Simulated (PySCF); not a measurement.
# One shape, several levels: C3H7N (azetidine)

We compute a comparison of 6 runs (BHLYP/cc-pVDZ, M06-2X/cc-pVDZ, PBE/cc-pVDZ, PBE0/cc-pVDZ, SVWN5/cc-pVDZ, CCSD(T)/cc-pVDZ) of C3H7N (azetidine). Input form: a Python script.

Program for the calculation: PySCF 2.14.0.

2 further runs of the same task are left out: 2 set aside as unsound or not needed.

## 1. The molecule

The species is C3H7N (11 atoms), meant as a singlet with charge 0. SMILES: `C1CNC1`. One bond was lengthened or shortened from a relaxed shape.

Bond lengths: C1–C2 1.537 Å, C2–N3 1.472 Å, C1–C4 1.537 Å, N3–C4 1.472 Å, C1–H5 1.090 Å, C1–H6 1.089 Å, C2–H7 1.099 Å, C2–H8 1.257 Å, N3–H9 1.012 Å, C4–H10 1.099 Å, C4–H11 1.093 Å. Some angles: C1–C2–N3 88.6°, C2–C1–C4 85.6°, C2–N3–C4 90.4°, C1–C4–N3 88.6°, C1–C2–H7 111.6°, C1–C2–H8 118.0°, N3–C2–H7 114.1°, N3–C2–H8 114.8°, C2–C1–H5 112.1°, C2–C1–H6 117.8°.

## 2. A single-point energy at BHLYP/cc-pVDZ (run 1)

Contents of input.xyz:

```xyz
11

C     -0.575906     0.582836    -0.531708
C     -0.474836    -0.222704     0.772802
N      0.767404    -0.824144     0.262392
C      0.922034     0.282366    -0.695278
H     -1.181146     0.074636    -1.282428
H     -0.879536     1.626176    -0.461658
H     -0.330756     0.432576     1.642952
H     -1.391130    -1.043390     1.031510
H      1.514744    -0.934784     0.935412
H      1.543454     1.110236    -0.326808
H      1.280594    -0.013554    -1.684568
```

Contents of input.py:

```python
from pyscf import gto, dft

system = gto.M(
    atom='input.xyz',
    max_memory=1860,
    verbose=3,
    spin=0,
    basis='cc-pvdz',
)

mf = dft.RKS(system, xc='bhandhlyp')
mf.grids.level = 5
mf.conv_tol = 1e-10
mf.kernel()
if not mf.converged:
    mf = mf.newton().run(mf.mo_coeff, mf.mo_occ)

e_tot = mf.e_tot
print('E = %.10f Eh' % e_tot)
```

Started as:

```
$ OMP_NUM_THREADS=1 python input.py
```

The program printed:

```text
converged SCF energy = -173.121178792127
E = -173.1211787921 Eh
```

Run time: 23 s. Hardware: 1 thread of Arm Neoverse V1, shared host; peak memory 0.45 GiB.

## 3. The energy at M06-2X/cc-pVDZ (run 2)

input.xyz is that of step 2.

Contents of input.py:

```python
from pyscf import gto, dft

molecule = gto.Mole()
molecule.atom = 'input.xyz'
molecule.verbose = 3
molecule.max_memory = 1860
molecule.basis = 'cc-pvdz'
molecule.build()

mf = dft.RKS(molecule)
mf.xc = 'm06-2x'
mf.conv_tol = 1e-10
mf.grids.level = 5
mf.kernel()
if not mf.converged:
    mf = mf.newton().run(mf.mo_coeff, mf.mo_occ)

etot = mf.e_tot
print(f'total energy: {etot:.8f} hartree')
```

Started as:

```
$ OMP_NUM_THREADS=1 python input.py
```

The program printed:

```text
converged SCF energy = -173.150761015742
total energy: -173.15076102 hartree
```

It took 50 s on 1 thread of Arm Neoverse V1, shared host; peak memory 0.5 GiB.

Runs 3 to 5 aren't shown in full; the table further down has their settings and results.

## 4. A single-point energy at CCSD(T)/cc-pVDZ (run 6)

Contents of job.py:

```python
from pyscf import gto, scf, cc

mol = gto.M(
    atom=[
    ('C', (-0.575906, 0.582836, -0.531708)),
    ('C', (-0.474836, -0.222704, 0.772802)),
    ('N', (0.767404, -0.824144, 0.262392)),
    ('C', (0.922034, 0.282366, -0.695278)),
    ('H', (-1.181146, 0.074636, -1.282428)),
    ('H', (-0.879536, 1.626176, -0.461658)),
    ('H', (-0.330756, 0.432576, 1.642952)),
    ('H', (-1.391130, -1.043390, 1.031510)),
    ('H', (1.514744, -0.934784, 0.935412)),
    ('H', (1.543454, 1.110236, -0.326808)),
    ('H', (1.280594, -0.013554, -1.684568)),
],
    charge=0,
    verbose=3,
    max_memory=1860,
    basis='cc-pvdz',
    spin=0,
)

mf = scf.RHF(mol)
mf.conv_tol = 1e-10
mf.kernel()
if not mf.converged:
    mf = mf.newton().run(mf.mo_coeff, mf.mo_occ)

mycc = cc.CCSD(mf, frozen=4)
mycc.kernel()
e_t = mycc.ccsd_t()
energy = mycc.e_tot + e_t
print('E(%s) = %.9f' % ('CCSD(T)', energy))
```

Started as:

```
$ OMP_NUM_THREADS=1 python job.py
```

The program printed:

```text
converged SCF energy = -172.079639018372
E(CCSD) = -172.7191914803448  E_corr = -0.6395524619727475
CCSD(T) correction = -0.0197616759371734
E(CCSD(T)) = -172.738953156
```

Wall time 42 s (1 thread of Arm Neoverse V1, shared host); peak memory 0.52 GiB.

## 5. Overview of the runs

```csv
run,level,integration grid,frozen core orbitals,energy (Eh),dipole moment (D) of the reference,HOMO energy (eV),LUMO energy (eV),wall time
1,BHLYP/cc-pVDZ,5,–,-173.121179,1.28,-7.69,2.55,23 s
2,M06-2X/cc-pVDZ,5,–,-173.150761,1.25,-7.68,2.59,50 s
3,PBE/cc-pVDZ,5,–,-173.001886,1.14,-4.78,0.91,22 s
4,PBE0/cc-pVDZ,5,–,-173.029892,1.22,-6.28,1.81,23 s
5,SVWN5/cc-pVDZ,5,–,-171.663732,1.15,-4.81,0.76,15 s
6,CCSD(T)/cc-pVDZ,–,4,-172.738953,1.40,-9.96,4.86,42 s
```

## 6. Outcome

```
                                          quantity          value
                               run 6: total energy  -172.73895 Eh
       run 6: dipole moment (Hartree–Fock density)         1.40 D
        run 6: HOMO energy (Hartree–Fock orbitals)       -9.96 eV
        run 6: LUMO energy (Hartree–Fock orbitals)        4.86 eV
      run 6: HOMO–LUMO gap (Hartree–Fock orbitals)       14.82 eV
run 6: correlation energy (4 core orbitals frozen)     -659.3 mEh
                             run 6: (T) correction     -19.76 mEh
                              run 6: T1 diagnostic          0.008
```

**Reading.** Over runs 1, 2, 3, 4, 5 the dipole moment (its size) runs from 1.14 D (PBE/cc-pVDZ) to 1.28 D (BHLYP/cc-pVDZ). Over runs 1, 2, 3, 4, 5 the HOMO–LUMO gap runs from 5.57 eV (SVWN5/cc-pVDZ) to 10.27 eV (M06-2X/cc-pVDZ). Totals of different functionals can't be ranked against each other. All runs together took 2.9 min, the longest 50 s.
